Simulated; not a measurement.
A nudged elastic band was laid between two geometries of C3H5ClO (10 atoms, charge 0, multiplicity 1).

Computed with RKS PBE-D4/STO-3G.

| Quantity | Value |
| --- | --- |
| movable images | 5 |
| climbing image | yes |
| spring | 5.0 eV/Å² |
| optimiser | quadratic models (default) |
| start path | through a guess of the saddle point |
| force threshold | 0.03 eV/Å |
| iteration limit | 60 |
| end points | relaxed |

Image 0:

```xyz
10
Properties=species:S:1:pos:R:3
C -0.414 -0.379 1.285
C 0.201 -0.268 0.076
O 1.047 -1.233 -0.522
C 0.054 0.963 -0.822
Cl -1.163 0.659 -2.202
H -1.059 0.425 1.663
H -0.293 -1.270 1.918
H 1.024 -2.003 0.171
H -0.330 1.832 -0.247
H 1.015 1.222 -1.318
```

Image 6:

```xyz
10
Properties=species:S:1:pos:R:3
C -0.462 -0.014 1.048
C 0.339 -0.151 -0.255
O 1.512 -0.962 -0.248
C 0.007 0.451 -1.435
Cl -1.445 1.501 -1.599
H -1.321 0.660 0.879
H -0.844 -1.001 1.382
H 1.537 -1.287 0.736
H 0.170 0.408 1.856
H 0.591 0.344 -2.363
```

(1) What changes between the two ends?

(2) Give the energies along the band, and the barrier.

(3) What is the geometry of the highest image?

The band took 29 iterations and roughly 6 core-minutes.

Answers

(1) Bonds broken: C4–H9. Bonds formed: C1–H9.

(2) The run converged. The highest image is number 3 of 0 to 6, 4.66 eV above the first end and 4.74 eV above the last; the last end lies 0.08 eV below the first. Neighbouring images differ by up to 4.2 eV, so the band resolves the path poorly. A vibrational analysis at the climbing image gives one clearly imaginary mode, 3572i cm⁻¹: a first-order saddle point. Another band between the same ends, with other settings, climbed to 3.16 eV only, so this may not be the lowest route. The orbitals stay closed-shell, which can raise the energy where a bond breaks towards radicals; this wasn't checked here. Limits of this set-up: minimal basis.

| image | path coordinate (Å) | energy (eV) | C4–H9 (Å) | C1–H9 (Å) |
| --- | --- | --- | --- | --- |
| 0 | 0.00 | 0.00 | 1.11 | 2.69 |
| 1 | 0.86 | 0.03 | 1.11 | 2.79 |
| 2 | 1.72 | 0.68 | 1.12 | 2.35 |
| 3 | 2.58 | 4.66 | 1.53 | 1.45 |
| 4 | 3.52 | 0.46 | 2.52 | 1.11 |
| 5 | 4.47 | -0.06 | 3.08 | 1.11 |
| 6 | 5.41 | -0.08 | 3.30 | 1.11 |

(3) 
```xyz
10
Properties=species:S:1:pos:R:3
C -0.459 -0.158 1.123
C 0.165 -0.358 -0.198
O 1.221 -1.215 -0.416
C 0.167 0.937 -0.987
Cl -1.519 1.377 -1.615
H -1.518 0.145 1.070
H -0.233 -0.892 1.913
H 1.239 -1.829 0.425
H 0.154 1.018 0.538
H 0.866 0.923 -1.850
```

Time of the run: 5.7 min on 1 thread of Intel(R) Xeon(R) Platinum 8259CL CPU @ 2.50GHz (Skylake/Cascade Lake), with other jobs on the host, peak memory 0.11 GiB.
